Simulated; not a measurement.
**Rock-salt BaO: smallest direct gap on the k points sampled by level of theory**

No measured gap is used here.

Each level is at a measured cell, with no relaxation.

**Question.** Put these levels in order of the smallest direct gap on the k points sampled that they give for rock-salt BaO, smallest first: G0W0@HSE06, G0W0@PBEsol, RPBE.

**Answer.** RPBE (2.16 eV), G0W0@PBEsol (3.69 eV), G0W0@HSE06 (4.29 eV)

Computed values are for a static lattice. Levels without +SOC have no spin–orbit coupling; where heavier elements are present it shifts gaps, mostly down, and can invert bands.  G0W0@HSE06: GW on a hybrid start was not checked against another program. Values are at the measured cell. The program's density-functional and Hartree–Fock values are scalar-relativistic unless marked +SOC, with PAW data made under PBE.
